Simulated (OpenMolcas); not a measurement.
**C4H10S (methyl propyl sulfide): a chain of runs**

Wanted: the energy (HF/ANO-R1), then the vertical excitations (CASSCF(10,10)/ANO-R1), then the vertical excitations (CASPT2(10,10)/ANO-R1) of C4H10S (methyl propyl sulfide). 

Program for the calculation: OpenMolcas 26.06.

## Step 1: The molecule

C4H10S: 15 atoms, total charge 0, spin state singlet. SMILES: `CCCSC`. The shape is that of a GFN2-xTB optimisation. This is one conformer, not always the lowest.

Bond lengths: C1–C2 1.523 Å, C2–C3 1.522 Å, C3–S4 1.824 Å, S4–C5 1.816 Å, C1–H6 1.088 Å, C1–H7 1.087 Å, C1–H8 1.088 Å, C2–H9 1.094 Å, C2–H10 1.092 Å, C3–H11 1.091 Å, C3–H12 1.090 Å, C5–H13 1.087 Å, C5–H14 1.085 Å, C5–H15 1.086 Å. Some angles: C1–C2–C3 111.9°, C2–C3–S4 113.7°, C3–S4–C5 100.2°, C1–C2–H9 109.8°, C1–C2–H10 109.7°, C3–C2–H9 108.1°, C3–C2–H10 109.6°, C2–C1–H6 110.4°, C2–C1–H7 110.6°, C2–C1–H8 110.1°.

## Step 2: A single-point energy at HF/ANO-R1 (sfX2C, RICD fitting) (run 1)

Contents of step1.input:

```
* C4H10S Hartree-Fock
>>> EXPORT MOLCAS_PRINT=2

&gateway
 coord
 15
 angstrom
 C       -0.733620      -0.134390       1.822410
 C        0.507320       0.185700       1.000120
 C        0.746080      -0.845990      -0.092750
 S       -0.586400      -0.917460      -1.336550
 C       -0.298500       0.648790      -2.208340
 H       -0.612350      -1.084310       2.338410
 H       -0.913210       0.642170       2.561840
 H       -1.603970      -0.206750       1.173960
 H        1.387760       0.204510       1.648530
 H        0.408240       1.177530       0.553400
 H        1.677390      -0.652720      -0.627090
 H        0.780700      -1.849870       0.329730
 H        0.739210       0.699090      -2.526340
 H       -0.953250       0.645840      -3.073130
 H       -0.545390       1.487880      -1.564190
 basis = ANO-R1
 group = NoSym
 ricd

&seward

&scf
 prorbitals = 1 1
```

Started as:

```sh
$ export MOLCAS_MEM=1860
$ pymolcas step1.input > step1.log
```

What it wrote, shortened:

```text
--- Start Module: gateway ---
[...]
--- Stop Module: gateway /rc=_RC_ALL_IS_WELL_ ---
--- Start Module: seward ---
[...]
      Basis functions          124
--- Stop Module: seward /rc=_RC_ALL_IS_WELL_ ---
[...]
--- Start Module: scf ---
[...]
       Convergence after  11 Iterations
[...]
::    Total SCF energy                               -556.0254512851
[...]
      Total spin, S                                     0.0000000000
[...]
      Total electronic charge=   50.000000
      Total            charge=   -0.000000
[...]
      Dipole Moment (debye):
      Origin of the operator (angstrom)=   -0.1746   -0.3333   -0.3959
                   X=  1.1036E+00               Y=  1.2121E+00               Z=  3.3909E-01           Total=  1.6739E+00
      Quadrupole Moment (debye*angstrom):
[...]
--- Stop Module: scf /rc=_RC_ALL_IS_WELL_ ---
[...]
```

It took 11 s on 1 thread of Arm Neoverse V1, shared host; peak memory 0.085 GiB.

## Step 3: The excited states at CASSCF(10,10)/ANO-R1 (sfX2C, RICD fitting, 3 states averaged) (run 2)

Contents of step2.inp:

```
&GATEWAY
Coord
15
angstrom
C       -0.733620      -0.134390       1.822410
C        0.507320       0.185700       1.000120
C        0.746080      -0.845990      -0.092750
S       -0.586400      -0.917460      -1.336550
C       -0.298500       0.648790      -2.208340
H       -0.612350      -1.084310       2.338410
H       -0.913210       0.642170       2.561840
H       -1.603970      -0.206750       1.173960
H        1.387760       0.204510       1.648530
H        0.408240       1.177530       0.553400
H        1.677390      -0.652720      -0.627090
H        0.780700      -1.849870       0.329730
H        0.739210       0.699090      -2.526340
H       -0.953250       0.645840      -3.073130
H       -0.545390       1.487880      -1.564190
Basis = ANO-R1
Group = NoSym
RICD
&SEWARD
&RASSCF
FileOrb = $CurrDir/step1.ScfOrb
Spin = 1
Nactel = 10 0 0
Inactive = 20
Ras2 = 10
CIRoot = 3 3 1
OrbListing = Nothing
OrbAppear = Compact
```

Started as:

```sh
$ export MOLCAS_MEM=1860
$ pymolcas step2.inp > step2.log
```

What it wrote, shortened:

```text
--- Start Module: gateway ---
[...]
--- Stop Module: gateway /rc=_RC_ALL_IS_WELL_ ---
--- Start Module: seward ---
[...]
      Basis functions          124
--- Stop Module: seward /rc=_RC_ALL_IS_WELL_ ---
[...]
--- Start Module: rasscf ---
[...]
      Number of active orbitals                 10
[...]
      Spin quantum number                      0.0
[...]
      Active orbitals                           10
[...]
      Number of CSFs                         19404
[...]
      Number of root(s) required                 3
[...]
      Convergence after 77 iterations
[...]
      printout of CI-coefficients larger than  0.05 for root  1
      energy=    -556.086529
      conf/sym  1111111111     Coeff  Weight
             1  2222200000  -0.97327 0.94725
            41  2222000002   0.05533 0.00306
           104  2220202000   0.07733 0.00598
           128  22ud20u00d  -0.07029 0.00494
           164  2202202000   0.05160 0.00266
           260  222uu00d0d  -0.05796 0.00336
[...]
      Natural orbitals and occupation numbers for root  1
      sym 1:   1.990930   1.999539   1.977557   1.961892   1.970662   0.012250   0.030648   0.018049   0.001922   0.036552
      Natural orbitals and occupation numbers for root  2
      sym 1:   1.987755   1.997395   1.977583   1.966418   1.001881   0.016471   0.999140   0.013627   0.004704   0.035026
      Natural orbitals and occupation numbers for root  3
      sym 1:   1.983993   1.996492   1.975757   1.956977   1.007742   0.012583   0.029517   0.013980   0.992071   0.030889
      ************************************************************************************************************************
      *                                                    Final results                                                     *
[...]
::    RASSCF root number  1 Total energy:   -556.08652937
::    RASSCF root number  2 Total energy:   -555.85211441
::    RASSCF root number  3 Total energy:   -555.83991075
[...]
      Total electronic charge=   50.000000
      Total            charge=   -0.000000
[...]
      Dipole Moment (debye):
      Origin of the operator (angstrom)=   -0.1746   -0.3333   -0.3959
                   X=  2.2405E+00               Y=  3.3889E+00               Z=  1.8271E+00           Total=  4.4546E+00
      Quadrupole Moment (debye*angstrom):
[...]
--- Stop Module: rasscf /rc=_RC_ALL_IS_WELL_ ---
[...]
```

Wall time 100 s (1 thread of Arm Neoverse V1, shared host); peak memory 0.085 GiB.

The roots found:

| excited state | energy (eV) |
| --- | --- |
| 1 | 6.379 |
| 2 | 6.711 |

## Step 4: The excited states at CASPT2(10,10)/ANO-R1 (sfX2C, RICD fitting, ipea shift 0.25 Eh, pt2 variant MS, 3 states averaged) (run 3)

Contents of step3.input:

```
&GATEWAY
  Coord
  15
  angstrom
  C       -0.733620      -0.134390       1.822410
  C        0.507320       0.185700       1.000120
  C        0.746080      -0.845990      -0.092750
  S       -0.586400      -0.917460      -1.336550
  C       -0.298500       0.648790      -2.208340
  H       -0.612350      -1.084310       2.338410
  H       -0.913210       0.642170       2.561840
  H       -1.603970      -0.206750       1.173960
  H        1.387760       0.204510       1.648530
  H        0.408240       1.177530       0.553400
  H        1.677390      -0.652720      -0.627090
  H        0.780700      -1.849870       0.329730
  H        0.739210       0.699090      -2.526340
  H       -0.953250       0.645840      -3.073130
  H       -0.545390       1.487880      -1.564190
  Basis = ANO-R1
  Group = NoSym
  RICD

&SEWARD

&RASSCF
  FileOrb = $CurrDir/step2.RasOrb
  Spin = 1
  Nactel = 10 0 0
  Inactive = 20
  Ras2 = 10
  CIRoot = 3 3 1
  OrbListing = Nothing
  OrbAppear = Compact

&CASPT2
  Multistate = all
  Imaginary = 0.2

&RASSI
  NrOfJobIphs = 1 all
  IphNames
  JOBMIX
  EJob
```

Started as:

```sh
$ export MOLCAS_MEM=1860
$ pymolcas step3.input > step3.log
```

What it wrote, shortened:

```text
--- Start Module: gateway ---
[...]
      Basis functions          124
[...]
      Number of active orbitals                 10
[...]
      Spin quantum number                      0.0
[...]
      Active orbitals                           10
[...]
      Number of CSFs                         19404
[...]
      Number of root(s) required                 3
[...]
      Convergence after  7 iterations
[...]
      printout of CI-coefficients larger than  0.05 for root  1
      energy=    -556.086532
      conf/sym  1111111111     Coeff  Weight
             1  2222200000   0.97327 0.94725
            41  2222000002  -0.05532 0.00306
           104  2220202000  -0.07733 0.00598
           128  22ud20u00d   0.07028 0.00494
           164  2202202000  -0.05161 0.00266
           260  222uu00d0d   0.05796 0.00336
[...]
      Natural orbitals and occupation numbers for root  1
      sym 1:   1.990930   1.999540   1.977555   1.961889   1.970667   0.012250   0.030647   0.018049   0.001922   0.036552
      Natural orbitals and occupation numbers for root  2
      sym 1:   1.987757   1.997396   1.977583   1.966418   1.001885   0.016471   0.999137   0.013626   0.004697   0.035028
      Natural orbitals and occupation numbers for root  3
      sym 1:   1.983995   1.996492   1.975753   1.956974   1.007750   0.012583   0.029520   0.013980   0.992062   0.030891
      ************************************************************************************************************************
      *                                                    Final results                                                     *
[...]
::    RASSCF root number  1 Total energy:   -556.08653171
::    RASSCF root number  2 Total energy:   -555.85211100
[...]
      Total electronic charge=   50.000000
      Total            charge=   -0.000000
[...]
::    MS-CASPT2 Root  3     Total energy:   -556.52374590
[...]
::    RASSI State    1     Total energy:    -556.76160589479491
::    RASSI State    2     Total energy:    -556.54224784211829
::    RASSI State    3     Total energy:    -556.52374589566512
[...]
  SPIN-FREE ENERGIES:
  (Shifted by EMIN (a.u.) =       -556.7616058948)
 SF State       Relative EMIN(au)   Rel lowest level(eV)    D:o, cm**(-1)
     1             0.0000000000        0.0000000000              0.0000
     2             0.2193580527        5.9690366975          48143.5277
     3             0.2378599991        6.4725003088          52204.2356
[...]
```

Run time: 77 s. Hardware: 1 thread of Arm Neoverse V1, shared host; peak memory 0.15 GiB.

The roots found:

```csv
excited state,energy (eV),strength
1,5.969,0.0022
2,6.473,0.0486
```

## Step 5: Summary of results

| quantity | value |
| --- | --- |
| run 1, HF/ANO-R1: total energy | -556.02545 Eh |
| run 1, HF/ANO-R1: dipole moment | 1.67 D |
| run 1, HF/ANO-R1: HOMO energy | -8.88 eV |
| run 1, HF/ANO-R1: LUMO energy | 3.32 eV |
| run 1, HF/ANO-R1: HOMO–LUMO gap | 12.20 eV |
| run 2, CASSCF(10,10)/ANO-R1: energy of the lowest of 3 roots | -556.08653 Eh |
| run 2, CASSCF(10,10)/ANO-R1: dipole moment (CASSCF density) | 1.74 D |
| run 2, CASSCF(10,10)/ANO-R1: lowest excitation energy within this active space | 6.38 eV |
| run 3, CASPT2(10,10)/ANO-R1: energy of the lowest of 3 roots | -556.76161 Eh |
| run 3, CASPT2(10,10)/ANO-R1: dipole moment (CASSCF density) | 1.74 D |
| run 3, CASPT2(10,10)/ANO-R1: lowest excitation energy within this active space | 5.97 eV |

Mulliken charges (run 1, HF/ANO-R1) run from -0.13 on C5 to +0.06 on H14. The orbitals (run 2, CASSCF(10,10)/ANO-R1) are averaged over several states, so each root lies above its own optimum (it can stand above Hartree-Fock), and forces and dipoles share that bias. The basis has no diffuse functions, so Rydberg states are missing or pushed up, and the true lowest state may lie lower. The brightest of the 2 transitions from the ground state lies at 6.47 eV (192 nm, f = 0.049); the lowest, at 5.97 eV, has f = 0.002.
